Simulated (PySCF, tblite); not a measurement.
# C₃H₄N₂: changes of charge, electronic excitations, EPR parameters, part 2 of 3

tblite 0.8.0 and PySCF 2.14.0. Atoms count from 0. Earlier steps stand in the parts before.

## 13. Single point (C₃H₄N₂+ (doublet), [CH]1C=N[NH+]=C1): wB97X-D3(BJ)/ma-def2-TZVP

Geometry: PBE0-D3(BJ)/def2-SVP.

Job settings and geometry (Å):

```
{"job": {"kind": "sp", "xc": "wB97X", "basis": "ma-def2-TZVP", "d3": "d3bj", "grid": 2}, "charge": 1, "multiplicity": 2}
C      0.200727     1.031149     0.011661
C      1.257516     0.099544    -0.076543
N      0.796921    -1.133910    -0.089354
N     -0.576467    -1.030486    -0.005552
C     -1.000956     0.199961     0.055200
H      0.236683     2.121683     0.042391
H      2.330266     0.288441    -0.133204
H     -1.127630    -1.891287    -0.000317
H     -2.055262     0.480028     0.123712
```

Log:

```text
final grid: 77096 points
cycle   1  E = -226.0190803015  dE = -2.874e-02  |g| = 1.769e-01  |ddm| = 3.742e-01
cycle   2  E = -226.0272578989  dE = -8.178e-03  |g| = 1.159e-01  |ddm| = 1.810e-01
cycle   3  E = -226.0332269827  dE = -5.969e-03  |g| = 1.239e-02  |ddm| = 7.782e-02
cycle   4  E = -226.0333989729  dE = -1.720e-04  |g| = 7.319e-03  |ddm| = 1.366e-02
cycle   5  E = -226.0335232323  dE = -1.243e-04  |g| = 3.499e-03  |ddm| = 1.477e-02
cycle   6  E = -226.0335555031  dE = -3.227e-05  |g| = 1.901e-03  |ddm| = 8.150e-03
cycle   7  E = -226.0335621726  dE = -6.669e-06  |g| = 7.421e-04  |ddm| = 3.629e-03
cycle   8  E = -226.0335643085  dE = -2.136e-06  |g| = 5.618e-04  |ddm| = 1.921e-03
cycle   9  E = -226.0335654907  dE = -1.182e-06  |g| = 4.490e-04  |ddm| = 1.097e-03
cycle  10  E = -226.0335666123  dE = -1.122e-06  |g| = 3.371e-04  |ddm| = 1.260e-03
cycle  11  E = -226.0335677417  dE = -1.129e-06  |g| = 2.045e-04  |ddm| = 1.957e-03
cycle  12  E = -226.0335680588  dE = -3.171e-07  |g| = 1.470e-04  |ddm| = 9.048e-04
cycle  13  E = -226.0335682506  dE = -1.918e-07  |g| = 8.125e-05  |ddm| = 8.531e-04
cycle  14  E = -226.0335683101  dE = -5.945e-08  |g| = 5.499e-05  |ddm| = 4.435e-04
cycle  15  E = -226.0335683328  dE = -2.278e-08  |g| = 2.278e-05  |ddm| = 4.077e-04
cycle  16  E = -226.0335683344  dE = -1.591e-09  |g| = 1.161e-05  |ddm| = 6.290e-05
converged SCF energy = -226.0335683344
```

Run time: 14 s. Hardware: 1 thread of AMD EPYC 7R13, shared host; peak memory 0.75 GiB.

## 14. Single point (C3H4N2): wB97X-D3(BJ)/ma-def2-TZVP in acetonitrile

Geometry: PBE0-D3(BJ)/def2-SVP.

Job settings and geometry (Å):

```
{"job": {"kind": "sp", "xc": "wB97X", "basis": "ma-def2-TZVP", "d3": "d3bj", "grid": 2, "solvent": "acetonitrile"}, "charge": 0, "multiplicity": 1}
C      0.170137     1.000671     0.095251
C      1.221862     0.077468    -0.101919
N      0.769898    -1.164457    -0.206688
N     -0.547875    -1.053810    -0.080725
C     -0.968853     0.219150     0.102696
H      0.231686     2.079426     0.215355
H      2.291587     0.273251    -0.171268
H     -1.120378    -1.886296    -0.127865
H     -2.021380     0.467638     0.222223
```

Log:

```text
final grid: 77096 points
cycle   1  E = -226.3853645746  dE = -1.410e-03  |g| = 2.990e-02  |ddm| = 2.671e-01
cycle   2  E = -226.3854935222  dE = -1.289e-04  |g| = 2.793e-02  |ddm| = 6.987e-02
cycle   3  E = -226.3856587073  dE = -1.652e-04  |g| = 4.664e-03  |ddm| = 2.448e-02
cycle   4  E = -226.3856711616  dE = -1.245e-05  |g| = 2.228e-03  |ddm| = 1.641e-02
cycle   5  E = -226.3856735929  dE = -2.431e-06  |g| = 5.383e-04  |ddm| = 6.021e-03
cycle   6  E = -226.3856737894  dE = -1.965e-07  |g| = 2.660e-04  |ddm| = 1.452e-03
cycle   7  E = -226.3856738285  dE = -3.914e-08  |g| = 9.428e-05  |ddm| = 6.299e-04
cycle   8  E = -226.3856738343  dE = -5.773e-09  |g| = 3.426e-05  |ddm| = 3.092e-04
converged SCF energy = -226.3856738343
```

Wall time 5.7 s (1 thread of AMD EPYC 7R13, shared host); peak memory 0.73 GiB.

## 15. Single point (C3H4N2+ (doublet), [CH]1C=N[NH+]=C1): wB97X-D3(BJ)/ma-def2-TZVP in acetonitrile

Geometry: PBE0-D3(BJ)/def2-SVP.

Job settings and geometry (Å):

```
{"job": {"kind": "sp", "xc": "wB97X", "basis": "ma-def2-TZVP", "d3": "d3bj", "grid": 2, "solvent": "acetonitrile"}, "charge": 1, "multiplicity": 2}
C      0.200727     1.031149     0.011661
C      1.257516     0.099544    -0.076543
N      0.796921    -1.133910    -0.089354
N     -0.576467    -1.030486    -0.005552
C     -1.000956     0.199961     0.055200
H      0.236683     2.121683     0.042391
H      2.330266     0.288441    -0.133204
H     -1.127630    -1.891287    -0.000317
H     -2.055262     0.480028     0.123712
```

Log:

```text
final grid: 77096 points
cycle   1  E = -226.1355390113  dE = -1.300e-03  |g| = 2.084e-02  |ddm| = 1.447e-01
cycle   2  E = -226.1356634178  dE = -1.244e-04  |g| = 1.902e-02  |ddm| = 4.170e-02
cycle   3  E = -226.1358256164  dE = -1.622e-04  |g| = 3.513e-03  |ddm| = 1.544e-02
cycle   4  E = -226.1358462916  dE = -2.068e-05  |g| = 1.893e-03  |ddm| = 1.034e-02
cycle   5  E = -226.1358544993  dE = -8.208e-06  |g| = 1.201e-03  |ddm| = 3.768e-03
cycle   6  E = -226.1358616436  dE = -7.144e-06  |g| = 9.348e-04  |ddm| = 3.009e-03
cycle   7  E = -226.1358674312  dE = -5.788e-06  |g| = 6.864e-04  |ddm| = 3.073e-03
cycle   8  E = -226.1358732810  dE = -5.850e-06  |g| = 4.365e-04  |ddm| = 4.639e-03
cycle   9  E = -226.1358757813  dE = -2.500e-06  |g| = 1.481e-04  |ddm| = 4.312e-03
cycle  10  E = -226.1358759529  dE = -1.716e-07  |g| = 5.546e-05  |ddm| = 1.104e-03
cycle  11  E = -226.1358759640  dE = -1.113e-08  |g| = 2.849e-05  |ddm| = 2.663e-04
cycle  12  E = -226.1358759656  dE = -1.543e-09  |g| = 1.148e-05  |ddm| = 6.738e-05
converged SCF energy = -226.1358759656
```

Run time: 12 s. Hardware: 1 thread of AMD EPYC 7R13, shared host; peak memory 0.73 GiB.

## 16. Changes of charge: wB97X-D3(BJ)/ma-def2-TZVP

This step combines the energies above: geometries from PBE0-D3(BJ)/def2-SVP, zero-point and thermal terms from PBE0-D3(BJ)/def2-SVP.

Job settings and geometry (Å):

```
{"job": {"kind": "rx", "dirs": [1], "geom": {"xc": "PBE0", "basis": "def2-SVP", "d3": "d3bj", "grid": 1}, "hess": 1, "level": {"xc": "wB97X", "basis": "ma-def2-TZVP", "d3": "d3bj", "solvents": ["acetonitrile"]}}, "charge": 0, "multiplicity": 1}
C      0.170137     1.000671     0.095251
C      1.221862     0.077468    -0.101919
N      0.769898    -1.164457    -0.206688
N     -0.547875    -1.053810    -0.080725
C     -0.968853     0.219150     0.102696
H      0.231686     2.079426     0.215355
H      2.291587     0.273251    -0.171268
H     -1.120378    -1.886296    -0.127865
H     -2.021380     0.467638     0.222223
```

Output (the driver's rows laid out field by field):

```text
ionisation and electron attachment, wB97X-D3(BJ)/ma-def2-TZVP // PBE0-D3(BJ)/def2-SVP

row 1
  change                  oxidation
  charge                  1
  multiplicity            2
  vertical_ev             9.5112
  vertical_s2             0.777
  formula                 C3H4N2
  smiles                  [CH]1C=N[NH+]=C1
  kept                    yes
  pieces                  1
  point_group             Cs
  adiabatic_electronic_ev 9.262
  adiabatic_ev            9.1853
  free_energy_ev          9.1618
  s2                      0.772
  bonds_moved             0 4 1.381 1.462; 2 3 1.328 1.38; 3 4 1.353 1.303; 3 7 1.011 1.022
  spin_on                 0 C 0.567; 2 N 0.358; 4 C 0.241; 1 C -0.162
  charge_moved            0 C 0.229; 4 C 0.197; 2 N 0.187
  vertical_back_ev        9.0131
  relaxation_parent_ev    0.2489
  relaxation_ion_ev       0.2492
  reorganisation_ev       0.4981
  solution                solvent acetonitrile, absolute_potential_v 6.6971, solvation_parent_kj -30.8, solvation_ion_kj -268.61
```

Run time: 4.7 min. Hardware: 1 thread of AMD EPYC 7R13, shared host; peak memory 0.73 GiB.

Energy taken up on oxidation, or given off on reduction (eV; adiabatic with zero-point energy):

| change | product | vertical | adiabatic | free energy | reorganisation | ⟨S²⟩ |
| --- | --- | --- | --- | --- | --- | --- |
| oxidation (multiplicity 2) | [CH]1C=N[NH+]=C1 | 9.51 | 9.19 | 9.16 | 0.50 | 0.77 |

On oxidation to multiplicity 2 charge changes most on C0 (+0.23 e), C4 (+0.20 e), N2 (+0.19 e); the spin sits on C0 (0.57), N2 (0.36), C4 (0.24); the bond C0–C4 goes from 1.381 to 1.462 Å; the absolute potential is 6.70 V in acetonitrile.

## 17. Electronic excitations: TDDFT B3LYP/def2-SVPD

Job settings and geometry (Å):

```
{"job": {"kind": "uv", "xc": "B3LYP", "basis": "def2-SVPD", "nstates": 6, "ntriplets": 0}, "charge": 0, "multiplicity": 1}
C      0.170137     1.000671     0.095251
C      1.221862     0.077468    -0.101919
N      0.769898    -1.164457    -0.206688
N     -0.547875    -1.053810    -0.080725
C     -0.968853     0.219150     0.102696
H      0.231686     2.079426     0.215355
H      2.291587     0.273251    -0.171268
H     -1.120378    -1.886296    -0.127865
H     -2.021380     0.467638     0.222223
```

With the program's defaults for keys left out, this is: TDDFT B3LYP/def2-SVPD, vertical, gas phase, core orbitals frozen in the response.

Log:

```text
coarse grid: 7864 points
cycle   1  E = -225.9812626276  dE =  8.834e-01  |g| = 3.558e-01  |ddm| = 4.913e+00
cycle   2  E = -225.9420411610  dE =  3.922e-02  |g| = 5.434e-01  |ddm| = 1.456e+00
cycle   3  E = -226.0150935112  dE = -7.305e-02  |g| = 9.283e-02  |ddm| = 8.110e-01
cycle   4  E = -226.0168705084  dE = -1.777e-03  |g| = 3.512e-02  |ddm| = 1.590e-01
cycle   5  E = -226.0171664072  dE = -2.959e-04  |g| = 5.805e-03  |ddm| = 6.680e-02
cycle   6  E = -226.0171714485  dE = -5.041e-06  |g| = 3.530e-03  |ddm| = 1.160e-02
cycle   7  E = -226.0171741930  dE = -2.745e-06  |g| = 7.374e-04  |ddm| = 5.714e-03
final grid: 77096 points
cycle   8  E = -226.0525156335  dE = -2.474e-05  |g| = 3.981e-03  |ddm| = 8.351e-02
cycle   9  E = -226.0525130550  dE =  2.579e-06  |g| = 5.299e-03  |ddm| = 1.247e-02
cycle  10  E = -226.0525195190  dE = -6.464e-06  |g| = 8.922e-04  |ddm| = 7.272e-03
cycle  11  E = -226.0525196959  dE = -1.769e-07  |g| = 1.979e-04  |ddm| = 1.811e-03
cycle  12  E = -226.0525197039  dE = -8.035e-09  |g| = 7.235e-05  |ddm| = 4.065e-04
cycle  13  E = -226.0525197049  dE = -9.870e-10  |g| = 3.041e-05  |ddm| = 1.128e-04
converged SCF energy = -226.0525197049

Static polarisability (au): isotropic 47.005, principal 31.725 53.030 56.260

Singlet excitations
state   eV       nm        f      main configurations
  1   6.5956    188.0   0.00612   H->L+1 0.99
  2   6.6759    185.7   0.05019   H-1->L 0.51, H->L 0.28, H->L+3 0.15
  3   6.7919    182.5   0.00421   H-2->L 0.94
  4   6.8736    180.4   0.00006   H-1->L+1 0.94
  5   7.0425    176.1   0.08277   H->L 0.62, H-1->L 0.24
  6   7.3673    168.3   0.02072   H->L+2 0.96
```

It took 5.3 s on 1 thread of AMD EPYC 7R13, shared host.

The orbitals next to the gap, with their largest atomic shares:

| orbital | eV | atoms |
| --- | --- | --- |
| HOMO−3 | -11.03 | C1 27 %, C4 21 %, C0 21 % |
| HOMO−2 | -8.08 | N2 66 %, C1 11 %, N3 10 % |
| HOMO−1 | -7.33 | C1 30 %, N3 28 %, C0 17 % |
| HOMO | -7.06 | C4 28 %, N2 26 %, C0 24 % |
| LUMO | 0.13 | C4 24 %, N2 24 %, N3 20 % |
| LUMO+1 | 0.54 | H7 33 %, C4 25 %, H8 17 % |
| LUMO+2 | 1.27 | C0 28 %, H5 20 %, H7 16 % |

With each of the 6 states as a Gaussian band of 0.4 eV half-width at 1/e, the curve within the window shown has maxima at 179 nm (ε 5,000) L/(mol cm). Beyond the last state computed it falls off for lack of states. The curve at chosen wavelengths:

```
 nm  ε (L/mol/cm)
162           776
164          1235
166          1819
167          2149
169          2851
171          3551
173          4171
175          4642
176          4806
178          4979
180          4950
182          4739
184          4384
185          4163
187          3663
189          3116
191          2561
193          2031
194          1785
196          1341
198           972
200           679
202           459
203           372
205           239
207           149
```

Ground-state properties from the same run:

| property | computed |
| --- | --- |
| dipole moment (D) | 2.29 |
| polarisability (Å³) | 6.97 |
| HOMO–LUMO gap (eV) | 7.19 |
| −ε(HOMO) (eV) | 7.06 |

## 18. EPR parameters (C3H4N2+ (doublet), [CH]1C=N[NH+]=C1): UKS B3LYP, pcH-1 on C H N

Job settings and geometry (Å):

```
{"job": {"kind": "epr", "basis": "pcH-1"}, "charge": 1, "multiplicity": 2}
C      0.200727     1.031149     0.011661
C      1.257516     0.099544    -0.076543
N      0.796921    -1.133910    -0.089354
N     -0.576467    -1.030486    -0.005552
C     -1.000956     0.199961     0.055200
H      0.236683     2.121683     0.042391
H      2.330266     0.288441    -0.133204
H     -1.127630    -1.891287    -0.000317
H     -2.055262     0.480028     0.123712
```

Method: UKS B3LYP, pcH-1 on C H N, non-relativistic, mean-field spin-orbit, GIAO.

Log:

```text
UKS, coarse grid
  cycle   1  E = -225.84797353  |g| = 2.31e-01
  cycle   2  E = -225.83780254  |g| = 2.93e-01
  cycle   3  E = -225.87323184  |g| = 6.78e-02
  cycle   4  E = -225.87467070  |g| = 3.58e-02
  cycle   5  E = -225.87525698  |g| = 1.46e-02
  cycle   6  E = -225.87537562  |g| = 5.63e-03
  cycle   7  E = -225.87541383  |g| = 4.03e-03
  cycle   8  E = -225.87543332  |g| = 1.76e-03
  cycle   9  E = -225.87544317  |g| = 1.18e-03
  cycle  10  E = -225.87544683  |g| = 5.86e-04
UKS, final grid
  cycle   1  E = -225.87544587  |g| = 6.53e-04
  cycle   2  E = -225.87544578  |g| = 1.32e-03
  cycle   3  E = -225.87544647  |g| = 2.32e-04
  cycle   4  E = -225.87544658  |g| = 2.75e-04
  cycle   5  E = -225.87544681  |g| = 1.27e-04
  cycle   6  E = -225.87544683  |g| = 2.06e-05
  cycle   7  E = -225.87544683  |g| = 9.24e-06
E = -225.87544683 Eh   <S^2> = 0.7685 (exact 0.7500)
g shifts (ppm)      1          2          3
  rmc          -166       -166       -166
  gc             -3         43         32
  oz_so           6        -16       2129
  total        -163       -140       1994
hyperfine (MHz)  atom isotope    a_iso     a_fc   dipolar eigenvalues
    0   13C      44.00      44.00    -47.79    -45.80     93.59
    1   13C     -33.73     -33.73    -24.49     11.76     12.74
    2   14N      14.40      14.40    -17.46    -17.26     34.72
    3   14N      -3.19      -3.19     -1.45     -0.99      2.43
    4   13C       8.24       8.24    -25.43    -22.76     48.20
    5    1H     -40.79     -40.79    -21.62     -3.79     25.40
    6    1H       6.93       6.93     -4.04      0.49      3.56
    7    1H      -4.93      -4.93     -4.21     -3.47      7.67
    8    1H     -22.50     -22.50    -12.46     -3.85     16.31
```

Wall time 14 s (1 thread of AMD EPYC 7R13, shared host).

Principal g values 2.00216, 2.00218, 2.00431; g(iso) = 2.00288, against 2.00232 for a free electron.

Hyperfine couplings, nucleus by nucleus at this fixed geometry (no averaging over rotations):

| nuclei | isotope | a(iso) (MHz) | a(iso) (G, at g = 2.0023) | largest dipolar term (MHz) |
| --- | --- | --- | --- | --- |
| C0 | 13C | 44.0 | 15.7 | 93.6 |
| H5 | 1H | -40.8 | -14.6 | 25.4 |
| C1 | 13C | -33.7 | -12.0 | -24.5 |
| H8 | 1H | -22.5 | -8.0 | 16.3 |
| N2 | 14N | 14.4 | 5.1 | 34.7 |
| C4 | 13C | 8.2 | 2.9 | 48.2 |
| H6 | 1H | 6.9 | 2.5 | -4.0 |
| H7 | 1H | -4.9 | -1.8 | 7.7 |
| N3 | 14N | -3.2 | -1.1 | 2.4 |

Mulliken spin populations:

| atom | value (e) |
| --- | --- |
| C0 | 0.58 |
| C1 | -0.19 |
| N2 | 0.36 |
| N3 | 0.00 |
| C4 | 0.28 |
| H5 | -0.02 |
| H6 | 0.00 |
| H7 | 0.00 |
| H8 | -0.01 |

In first order the couplings over 0.8 MHz of 1H, 14N give 125 distinct lines over 39.4 G.

## 19. Spectra of the species

Job settings and geometry (Å):

```
{"job": {"kind": "rx", "dirs": [1], "geom": {"xc": "PBE0", "basis": "def2-SVP", "d3": "d3bj", "grid": 1}, "hess": 1, "level": {"xc": "wB97X", "basis": "ma-def2-TZVP", "d3": "d3bj", "solvents": ["acetonitrile"]}, "spectra": true}, "charge": 0, "multiplicity": 1}
C      0.170137     1.000671     0.095251
C      1.221862     0.077468    -0.101919
N      0.769898    -1.164457    -0.206688
N     -0.547875    -1.053810    -0.080725
C     -0.968853     0.219150     0.102696
H      0.231686     2.079426     0.215355
H      2.291587     0.273251    -0.171268
H     -1.120378    -1.886296    -0.127865
H     -2.021380     0.467638     0.222223
```

Log:

```text
uv c1cn[nH]c1 +0: TDDFT B3LYP/def2-SVPD, vertical, gas phase, core orbitals frozen in the response
epr [CH]1C=N[NH+]=C1 +1: UKS B3LYP, pcH-1 on C H N, non-relativistic, mean-field spin-orbit, GIAO
```

Wall time 19 s (1 thread of AMD EPYC 7R13, shared host).

This step only lists the spectra that were run on the species above.

## 20. Single point (C3H4N2): TPSS/6-311+G**

Geometry: PBE0-D3(BJ)/def2-SVP.

Job settings and geometry (Å):

```
{"job": {"kind": "sp", "xc": "TPSS", "basis": "6-311+G**", "grid": 2}, "charge": 0, "multiplicity": 1}
C      0.170137     1.000671     0.095251
C      1.221862     0.077468    -0.101919
N      0.769898    -1.164457    -0.206688
N     -0.547875    -1.053810    -0.080725
C     -0.968853     0.219150     0.102696
H      0.231686     2.079426     0.215355
H      2.291587     0.273251    -0.171268
H     -1.120378    -1.886296    -0.127865
H     -2.021380     0.467638     0.222223
```

Log:

```text
coarse grid: 35672 points
cycle   1  E = -226.2540895353  dE =  7.971e-01  |g| = 4.300e-01  |ddm| = 2.787e+00
cycle   2  E = -226.1504686418  dE =  1.036e-01  |g| = 7.592e-01  |ddm| = 1.538e+00
cycle   3  E = -226.2972646822  dE = -1.468e-01  |g| = 1.733e-01  |ddm| = 8.912e-01
cycle   4  E = -226.3039275428  dE = -6.663e-03  |g| = 5.517e-02  |ddm| = 2.108e-01
cycle   5  E = -226.3046092905  dE = -6.817e-04  |g| = 1.447e-02  |ddm| = 6.181e-02
cycle   6  E = -226.3046276341  dE = -1.834e-05  |g| = 1.124e-02  |ddm| = 2.164e-02
cycle   7  E = -226.3046554153  dE = -2.778e-05  |g| = 2.224e-03  |ddm| = 1.549e-02
cycle   8  E = -226.3046566522  dE = -1.237e-06  |g| = 3.923e-04  |ddm| = 2.684e-03
final grid: 77096 points
cycle   9  E = -226.3046907552  dE =  1.597e-07  |g| = 9.886e-04  |ddm| = 5.172e-03
cycle  10  E = -226.3046893632  dE =  1.392e-06  |g| = 2.563e-03  |ddm| = 4.442e-03
cycle  11  E = -226.3046909880  dE = -1.625e-06  |g| = 2.395e-04  |ddm| = 3.206e-03
cycle  12  E = -226.3046910014  dE = -1.342e-08  |g| = 2.785e-05  |ddm| = 1.961e-04
cycle  13  E = -226.3046910016  dE = -1.576e-10  |g| = 1.226e-05  |ddm| = 3.447e-05
converged SCF energy = -226.3046910016
```

Wall time 9.5 s (1 thread of AMD EPYC 7R13, shared host).

## 21. Single point (C3H4N2+ (doublet)): TPSS/6-311+G**

Geometry: PBE0-D3(BJ)/def2-SVP, that of another charge or spin state.

Settings changed since step 20:

```diff
@@ -1,2 +1,2 @@
-{"job": {"kind": "sp", "xc": "TPSS", "basis": "6-311+G**", "grid": 2}, "charge": 0, "multiplicity": 1}
+{"job": {"kind": "sp", "xc": "TPSS", "basis": "6-311+G**", "grid": 2}, "charge": 1, "multiplicity": 2}
 C      0.170137     1.000671     0.095251
```

Log:

```text
final grid: 77096 points
cycle   1  E = -225.9594654659  dE =  1.475e-10  |g| = 2.238e-05  |ddm| = 3.248e-05
converged SCF energy = -225.9594654659
```

It took 46 s on 1 thread of AMD EPYC 7R13, shared host.

## 22. Single point (C₃H₄N₂): TPSS/6-311+G**

Geometry: PBE0-D3(BJ)/def2-SVP, that of another charge or spin state.

Job settings and geometry (Å):

```
{"job": {"kind": "sp", "xc": "TPSS", "basis": "6-311+G**", "grid": 2}, "charge": 0, "multiplicity": 1}
C      0.200727     1.031149     0.011661
C      1.257516     0.099544    -0.076543
N      0.796921    -1.133910    -0.089354
N     -0.576467    -1.030486    -0.005552
C     -1.000956     0.199961     0.055200
H      0.236683     2.121683     0.042391
H      2.330266     0.288441    -0.133204
H     -1.127630    -1.891287    -0.000317
H     -2.055262     0.480028     0.123712
```

Log:

```text
coarse grid: 35672 points
cycle   1  E = -226.2468746603  dE =  7.217e-01  |g| = 4.245e-01  |ddm| = 2.758e+00
cycle   2  E = -226.1127208662  dE =  1.342e-01  |g| = 8.234e-01  |ddm| = 1.763e+00
cycle   3  E = -226.2880879535  dE = -1.754e-01  |g| = 1.896e-01  |ddm| = 1.060e+00
cycle   4  E = -226.2963384768  dE = -8.251e-03  |g| = 5.727e-02  |ddm| = 1.911e-01
cycle   5  E = -226.2969801655  dE = -6.417e-04  |g| = 2.719e-02  |ddm| = 1.198e-01
cycle   6  E = -226.2971323487  dE = -1.522e-04  |g| = 1.187e-02  |ddm| = 4.708e-02
cycle   7  E = -226.2971642468  dE = -3.190e-05  |g| = 2.474e-03  |ddm| = 1.247e-02
cycle   8  E = -226.2971656841  dE = -1.437e-06  |g| = 3.260e-04  |ddm| = 2.161e-03
final grid: 77096 points
cycle   9  E = -226.2971970697  dE =  3.831e-08  |g| = 6.456e-04  |ddm| = 5.271e-03
cycle  10  E = -226.2971966959  dE =  3.738e-07  |g| = 1.355e-03  |ddm| = 2.367e-03
cycle  11  E = -226.2971971633  dE = -4.674e-07  |g| = 2.589e-04  |ddm| = 1.770e-03
cycle  12  E = -226.2971971786  dE = -1.535e-08  |g| = 3.568e-05  |ddm| = 2.807e-04
cycle  13  E = -226.2971971789  dE = -2.731e-10  |g| = 9.805e-06  |ddm| = 4.939e-05
converged SCF energy = -226.2971971789
```

It took 9.4 s on 1 thread of AMD EPYC 7R13, shared host.

## 23. Single point (C₃H₄N₂+ (doublet), [CH]1C=N[NH+]=C1): TPSS/6-311+G**

Geometry: PBE0-D3(BJ)/def2-SVP.

Settings changed since step 22:

```diff
@@ -1,2 +1,2 @@
-{"job": {"kind": "sp", "xc": "TPSS", "basis": "6-311+G**", "grid": 2}, "charge": 0, "multiplicity": 1}
+{"job": {"kind": "sp", "xc": "TPSS", "basis": "6-311+G**", "grid": 2}, "charge": 1, "multiplicity": 2}
 C      0.200727     1.031149     0.011661
```

Log:

```text
final grid: 77096 points
cycle   1  E = -225.9113818518  dE =  1.427e-02  |g| = 3.358e-01  |ddm| = 6.343e-01
cycle   2  E = -225.8568993879  dE =  5.448e-02  |g| = 4.631e-01  |ddm| = 6.907e-01
cycle   3  E = -225.9654339956  dE = -1.085e-01  |g| = 7.898e-02  |ddm| = 4.330e-01
cycle   4  E = -225.9681028554  dE = -2.669e-03  |g| = 2.766e-02  |ddm| = 8.020e-02
cycle   5  E = -225.9683037380  dE = -2.009e-04  |g| = 1.906e-02  |ddm| = 3.510e-02
cycle   6  E = -225.9684620507  dE = -1.583e-04  |g| = 6.997e-03  |ddm| = 2.257e-02
cycle   7  E = -225.9684854693  dE = -2.342e-05  |g| = 2.077e-03  |ddm| = 7.884e-03
cycle   8  E = -225.9684882902  dE = -2.821e-06  |g| = 8.519e-04  |ddm| = 2.653e-03
cycle   9  E = -225.9684886346  dE = -3.445e-07  |g| = 6.163e-04  |ddm| = 1.475e-03
cycle  10  E = -225.9684888600  dE = -2.254e-07  |g| = 7.985e-05  |ddm| = 7.659e-04
cycle  11  E = -225.9684888651  dE = -5.110e-09  |g| = 4.545e-05  |ddm| = 1.433e-04
converged SCF energy = -225.9684888651
```

Run time: 13 s. Hardware: 1 thread of AMD EPYC 7R13, shared host.

(Continued in part 3 of 3.)
